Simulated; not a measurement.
**Al(PMe2H)H3 (C₂H₁₀AlP): trial inputs and their diagnosis**

Aim: try 2 inputs for Al(PMe2H)H3 (C₂H₁₀AlP) as typed, read how each ends, and find what has to change.

Program: an electronic-structure code, Gaussian basis. Level of theory: the settings change from run to run. These are calculated values, not measurements.

1 further run of the same task is left out (it didn't finish). Runs told in other sessions of the task aren't counted.

## 1. The geometry

The structure was relaxed beforehand with PBE-D4/def2-SVP.

14 atoms, charge 0, spin multiplicity 1.

Atoms are counted from 1 here; the program's logs count them from 0.

Bond lengths: Al1–P2 2.471 Å, Al1–H12 1.623 Å, Al1–H13 1.615 Å, Al1–H14 1.614 Å, P2–C3 1.841 Å, P2–C4 1.841 Å, P2–H5 1.432 Å, C3–H6 1.107 Å, C3–H7 1.107 Å, C3–H8 1.108 Å, C4–H9 1.108 Å, C4–H10 1.107 Å, C4–H11 1.107 Å. Angles: P2–Al1–H12 93.3°, P2–Al1–H13 100.5°, P2–Al1–H14 101.0°, H12–Al1–H13 117.3°, H12–Al1–H14 117.4°, H13–Al1–H14 119.2°, Al1–P2–C3 113.5°, Al1–P2–C4 113.2°, Al1–P2–H5 119.5°, C3–P2–C4 105.2°, C3–P2–H5 101.9°, C4–P2–H5 101.9°, P2–C3–H6 108.9°, P2–C3–H7 112.3°, P2–C3–H8 108.1°, H6–C3–H7 109.7°, H6–C3–H8 108.0°, H7–C3–H8 109.7° and more.

## 2. Try 1

The input, in.yaml:

```yaml
crystal:
  periodic: [false, false, false]
  atoms:
    - {symbol: Al, position_ang: [-0.713606, -0.032409, -2.172586]}
    - {symbol: P, position_ang: [-0.451288, -0.021069, 0.284053]}
    - {symbol: C, position_ang: [0.531979, -1.440496, 0.923093]}
    - {symbol: C, position_ang: [0.406042, 1.481403, 0.914508]}
    - {symbol: H, position_ang: [-1.615509, -0.068492, 1.116774]}
    - {symbol: H, position_ang: [-0.003140, -2.381495, 0.689264]}
    - {symbol: H, position_ang: [0.707033, -1.372279, 2.014475]}
    - {symbol: H, position_ang: [1.502831, -1.455897, 0.389283]}
    - {symbol: H, position_ang: [1.372764, 1.577137, 0.381581]}
    - {symbol: H, position_ang: [-0.208188, 2.370864, 0.673547]}
    - {symbol: H, position_ang: [0.584711, 1.435742, 2.006471]}
    - {symbol: H, position_ang: [0.887428, 0.004709, -2.436400]}
    - {symbol: H, position_ang: [-1.531001, 1.343400, -2.388220]}
    - {symbol: H, position_ang: [-1.470045, -1.441109, -2.395824]}
basis:
  gaussian: {orbitals: def2-SVPD}
magnetization: {spin_polarized: true, initial_magnetization: 1}
hamiltonian: {xc: {name: BHLYP}}
scf: {lower_state_search: light}
```

Run with:

```sh
$ dft run in.yaml --threads 4 --pin off --events-out ev --progress --plain --max-ram 3916MiB
```

The program printed:

```text
Error: a molecule whose nuclei and cores have a total charge of 50 cannot have a net charge of 0 together with 1 unpaired electrons
```

Run time: 0.05 s. Hardware: 4 threads of Arm Neoverse V1, shared host.

**Diagnosis.** Refused before any calculation. The number of unpaired electrons doesn't fit the electron count. Fix: make charge and initial_magnetization agree: an even electron count takes an even number of unpaired electrons.

## 3. Try 2

The input, in.yaml:

```yaml
crystal:
  periodic: [true, true, true]
  atoms:
    - {symbol: Al, position_ang: [-0.713606, -0.032409, -2.172586]}
    - {symbol: P, position_ang: [-0.451288, -0.021069, 0.284053]}
    - {symbol: C, position_ang: [0.531979, -1.440496, 0.923093]}
    - {symbol: C, position_ang: [0.406042, 1.481403, 0.914508]}
    - {symbol: H, position_ang: [-1.615509, -0.068492, 1.116774]}
    - {symbol: H, position_ang: [-0.003140, -2.381495, 0.689264]}
    - {symbol: H, position_ang: [0.707033, -1.372279, 2.014475]}
    - {symbol: H, position_ang: [1.502831, -1.455897, 0.389283]}
    - {symbol: H, position_ang: [1.372764, 1.577137, 0.381581]}
    - {symbol: H, position_ang: [-0.208188, 2.370864, 0.673547]}
    - {symbol: H, position_ang: [0.584711, 1.435742, 2.006471]}
    - {symbol: H, position_ang: [0.887428, 0.004709, -2.436400]}
    - {symbol: H, position_ang: [-1.531001, 1.343400, -2.388220]}
    - {symbol: H, position_ang: [-1.470045, -1.441109, -2.395824]}
basis:
  gaussian: {orbitals: 6-31G, point_charges: [{charge: 0.50, position_ang: [6.157, 0.960, -0.101]}]}
hamiltonian: {xc: {name: PBEsol}}
scf: {lower_state_search: full}
output: {forces: true}
```

Launched as before.

The program printed:

```text
Error: YAML parse error: error: line 2 column 3: crystal: missing field `lattice` (a structure is typed as `lattice` and `atoms`, a molecule's as `atoms` in Å alone, or read from a run's directory, `checkpoint`)
 --> <input>:2:3
  |
1 | crystal:
2 |   periodic: [true, true, true]
  |   ^ crystal: missing field `lattice` (a structure is typed as `lattice` and `atoms`, a molecule's as `atoms` in Å alone, or read from a run's directory, `checkpoint`)
3 |   atoms:
4 |     - {symbol: Al, position_ang: [-0.713606, -0.032409, -2.172586]}
  |
```

Wall time 0.05 s (4 threads of Arm Neoverse V1, shared host).

**Diagnosis.** Refused before any calculation. The molecule is marked periodic without a cell. Fix: set periodic to false, or give a lattice, and remove the point charge.

## 4. Summary

```csv
try,level,ended,cause,time
1,BHLYP/def2-SVPD,refused,the number of unpaired electrons doesn't fit the electron count,0.05 s
2,PBEsol/6-31G,refused,the molecule is marked periodic without a cell,0.05 s
```

**Reading.** 2 refused. A refusal costs next to no computing time.
